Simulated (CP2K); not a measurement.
# BCl2 (SMILES Cl[B]Cl): UPBE/TZV2P-MOLOPT-PBE-GTH (core potential)

Aim: the vertical ionisation energy of BCl2 at UPBE/TZV2P-MOLOPT-PBE-GTH (core potential), from 2 runs. 

The results are computed with CP2K 2026.2.

1 further run of the same task is left out (set aside as unsound or not needed).

## Step 1: The system as given

BCl2: 3 atoms, total charge 0, spin state doublet. SMILES: `Cl[B]Cl`. The coordinates come from a PBE0-D4/def2-TZVP relaxation.

Bond lengths: Cl1–B2 1.720 Å, B2–Cl3 1.720 Å. Angles: Cl1–B2–Cl3 125.4°.

## Step 2: The energy at UPBE/TZV2P-MOLOPT-PBE-GTH (core potential)

run.inp reads:

```
&FORCE_EVAL
  METHOD Quickstep
  &DFT
    BASIS_SET_FILE_NAME BASIS_MOLOPT_UZH
    POTENTIAL_FILE_NAME POTENTIAL_UZH
    CHARGE 0
    MULTIPLICITY 2
    UKS T
    &QS
      METHOD GPW
      EPS_DEFAULT 1.0E-10
    &END QS
    &MGRID
      CUTOFF 400
      REL_CUTOFF 50
      NGRIDS 4
    &END MGRID
    ! isolated system
    &POISSON
      PERIODIC NONE
      POISSON_SOLVER MULTIPOLE
    &END POISSON
    &SCF
      SCF_GUESS ATOMIC
      EPS_SCF 1.0E-06
      MAX_SCF 30
      &OT ON
        MINIMIZER DIIS
        PRECONDITIONER FULL_ALL
      &END OT
      &OUTER_SCF
        EPS_SCF 1.0E-06
        MAX_SCF 8
      &END OUTER_SCF
    &END SCF
    &XC
      &XC_FUNCTIONAL PBE
      &END XC_FUNCTIONAL
    &END XC
    ! extra output
    &PRINT
      &MOMENTS
        PERIODIC F
        REFERENCE COM
        MAX_MOMENT 1
      &END MOMENTS
      &MO_CUBES
        NLUMO 3
        NHOMO -1
        WRITE_CUBE F
      &END MO_CUBES
      &HIRSHFELD OFF
      &END HIRSHFELD
    &END PRINT
  &END DFT
  &SUBSYS
    ! vacuum box
    &CELL
      ABC [angstrom] 7.8 10 7.5
      PERIODIC NONE
    &END CELL
    &COORD
      Cl     0.371500    -1.525600     0.030000
      B     -0.463900    -0.050300    -0.256900
      Cl     0.081500     1.511100     0.213700
    &END COORD
    &TOPOLOGY
      &CENTER_COORDINATES
      &END CENTER_COORDINATES
    &END TOPOLOGY
    &KIND Cl
      BASIS_SET TZV2P-MOLOPT-PBE-GTH-q7
      POTENTIAL GTH-PBE-q7
    &END KIND
    &KIND B
      BASIS_SET TZV2P-MOLOPT-PBE-GTH-q3
      POTENTIAL GTH-PBE-q3
    &END KIND
  &END SUBSYS
&END FORCE_EVAL

&GLOBAL
  PROJECT_NAME run
  RUN_TYPE ENERGY
  PRINT_LEVEL MEDIUM
&END GLOBAL
```

Run with:

```sh
$ OMP_NUM_THREADS=1 cp2k.psmp -i run.inp -o run.out
```

Standard output, shortened:

```text
CP2K| version string:                                       CP2K version 2026.2
[...]
 GLOBAL| Method name                                                        CP2K
[...]
 GLOBAL| Run type                                                         ENERGY
[...]
 DFT| Spin unrestricted (spin-polarized) Kohn-Sham calculation               UKS
 DFT| Multiplicity                                                             2
[...]
 DFT| Charge                                                                   0
[...]
 FUNCTIONAL| PBE:
 QS| Method:                                                                 GPW
[...]
 QS| Density cutoff [a.u.]:                                                200.0
[...]
 QS| Relative density cutoff [a.u.]:                                        25.0
[...]
                             - Atoms:                                          3
[...]
                             - Spherical basis functions:                     87
[...]
 Number of electrons:                                                          9
[...]
     1 OT DIIS     0.15E+00    1.4     0.07747867       -31.8676181545 -3.19E+01
[...]
    19 OT DIIS     0.15E+00    1.5     0.00000061       -32.7771141427 -2.63E-10
  *** SCF run converged in    19 steps ***
[...]
  Overlap energy of the core charge distribution:               0.00000039154610
  Self energy of the core charge distribution:                -73.45775564194103
  Core Hamiltonian energy:                                     17.34789559295380
  Hartree energy:                                              30.15706392391507
  Exchange-correlation energy:                                 -6.82431840918569
  Total energy:                                               -32.77711414271177
[...]
                     Mulliken Population Analysis
 #  Atom  Element  Kind  Atomic population (alpha,beta) Net charge  Spin moment
       1     Cl       1         3.621290     3.575049    -0.196338     0.046241
       2     B        2         1.757350     0.849863     0.392787     0.907487
       3     Cl       1         3.621360     3.575088    -0.196448     0.046272
 # Total charge and spin        9.000000     8.000000     0.000000     1.000000
[...]
  Dipole moment [Debye]
    X=  0.3606083E+00 Y=  0.2223406E-01 Z=  0.1968821E+00  Total=      0.4114550
[...]
 WARNING : did not converge in ot_eigensolver
 number of iterations          299  exceeded maximum
 current gradient / target gradient   7.2518029752657832E-004  /    1.0000000000000001E-005
[...]
 WARNING : did not converge in ot_eigensolver
 number of iterations          299  exceeded maximum
 current gradient / target gradient   7.9631842090807862E-005  /    1.0000000000000001E-005
[...]
 HOMO - LUMO gap [eV] :    5.513446
 ENERGY| Total FORCE_EVAL ( QS ) energy [hartree]            -32.777114142711767
[...]
```

Run time: 33 s. Hardware: 1 thread of Intel Xeon Platinum 8488C (Sapphire Rapids), shared host; peak memory 0.71 GiB.

## Step 3: The singlet cation at the same level

calc.inp reads:

```
&GLOBAL
    PROJECT calc
    RUN_TYPE ENERGY
    PRINT_LEVEL MEDIUM
&END GLOBAL

&FORCE_EVAL
    METHOD QUICKSTEP
    &DFT
        BASIS_SET_FILE_NAME BASIS_MOLOPT_UZH
        POTENTIAL_FILE_NAME POTENTIAL_UZH
        CHARGE 1
        MULTIPLICITY 1
        ! Quickstep
        &QS
            METHOD GPW
            EPS_DEFAULT 1.0E-10
        &END QS
        &MGRID
            CUTOFF 400
            REL_CUTOFF 50
            NGRIDS 4
        &END MGRID
        ! cluster boundary conditions
        &POISSON
            PERIODIC NONE
            POISSON_SOLVER MULTIPOLE
        &END POISSON
        ! SCF settings
        &SCF
            SCF_GUESS ATOMIC
            EPS_SCF 1.0E-06
            MAX_SCF 100
            ADDED_MOS 5
            &DIAGONALIZATION
                ALGORITHM STANDARD
            &END DIAGONALIZATION
            &MIXING
                METHOD PULAY_MIXING
                ALPHA 0.2
                NBUFFER 4
            &END MIXING
        &END SCF
        &XC
            &XC_FUNCTIONAL PBE
            &END XC_FUNCTIONAL
        &END XC
        ! extra output
        &PRINT
            &MOMENTS
                PERIODIC F
                REFERENCE COM
                MAX_MOMENT 1
            &END MOMENTS
            &MO ON
                ENERGIES T
                OCCUPATION_NUMBERS T
                NDIGITS 6
                &EACH
                    QS_SCF 0
                &END EACH
                ADD_LAST NUMERIC
            &END MO
            &HIRSHFELD OFF
            &END HIRSHFELD
        &END PRINT
    &END DFT
    ! atoms, cell and kinds
    &SUBSYS
        ! box in angstrom
        &CELL
            ABC [angstrom] 7.8 10 7.5
            PERIODIC NONE
        &END CELL
        &COORD
            Cl     0.371500    -1.525600     0.030000
            B     -0.463900    -0.050300    -0.256900
            Cl     0.081500     1.511100     0.213700
        &END COORD
        &TOPOLOGY
            &CENTER_COORDINATES
            &END CENTER_COORDINATES
        &END TOPOLOGY
        &KIND Cl
            BASIS_SET TZV2P-MOLOPT-PBE-GTH-q7
            POTENTIAL GTH-PBE-q7
        &END KIND
        &KIND B
            BASIS_SET TZV2P-MOLOPT-PBE-GTH-q3
            POTENTIAL GTH-PBE-q3
        &END KIND
    &END SUBSYS
&END FORCE_EVAL
```

Run with:

```sh
$ OMP_NUM_THREADS=1 cp2k.psmp -i calc.inp > calc.out 2>&1
```

Standard output, shortened:

```text
CP2K| version string:                                       CP2K version 2026.2
[...]
 GLOBAL| Method name                                                        CP2K
[...]
 GLOBAL| Run type                                                         ENERGY
[...]
 DFT| Spin restricted Kohn-Sham (RKS) calculation                            RKS
 DFT| Multiplicity                                                             1
[...]
 DFT| Charge                                                                   1
[...]
 FUNCTIONAL| PBE:
 QS| Method:                                                                 GPW
[...]
 QS| Density cutoff [a.u.]:                                                200.0
[...]
 QS| Relative density cutoff [a.u.]:                                        25.0
[...]
                             - Atoms:                                          3
[...]
                             - Spherical basis functions:                     87
[...]
 Number of electrons:                                                         16
[...]
     1 NoMix/Diag. 0.20E+00    0.8     0.98226943       -32.1474851670 -3.21E+01
[...]
    20 Pulay/Diag. 0.20E+00    0.9     0.00000048       -32.4594487937  1.18E-06
  *** SCF run converged in    20 steps ***
[...]
  Overlap energy of the core charge distribution:               0.00000039154610
  Self energy of the core charge distribution:                -73.45775564194103
  Core Hamiltonian energy:                                     16.85506371253645
  Hartree energy:                                              30.61999082072290
  Exchange-correlation energy:                                 -6.47674807651784
  Total energy:                                               -32.45944879365343
[...]
                     Mulliken Population Analysis
 #  Atom  Element  Kind  Atomic population                           Net charge
       1     Cl       1          6.855991                              0.144009
       2     B        2          2.289503                              0.710497
       3     Cl       1          6.854506                              0.145494
 # Total charge                             16.000000                  1.000000
[...]
  Dipole moment [Debye]
    X= -0.1261106E+01 Y= -0.7249799E-01 Z= -0.6934404E+00  Total=      1.4410081
 ENERGY| Total FORCE_EVAL ( QS ) energy [hartree]            -32.459448793653429
[...]
```

Run time: 20 s. Hardware: 1 thread of Intel Xeon Platinum 8488C (Sapphire Rapids), shared host; peak memory 0.76 GiB.

## Step 4: Outcome

At UPBE/TZV2P-MOLOPT-PBE-GTH (core potential):

| quantity | value |
| --- | --- |
| doublet BCl2: total energy | -32.77711 Eh |
| doublet BCl2: dipole moment | 0.41 D |
| doublet BCl2: HOMO energy (highest over α and β) | -5.07 eV |
| doublet BCl2: LUMO energy (lowest over α and β) | -2.83 eV |
| doublet BCl2: ⟨S²⟩ | 0.754 |
| singlet cation: total energy | -32.45945 Eh |
| singlet cation: HOMO energy | -14.93 eV |
| singlet cation: LUMO energy | -11.88 eV |
| singlet cation: HOMO–LUMO gap | 3.05 eV |
| vertical ionisation energy (to the singlet cation) | 8.644 eV |

What this shows: Removing an electron at fixed nuclei costs 8.64 eV (199 kcal/mol). Only the singlet of the ionised species was computed; a triplet could lie lower.
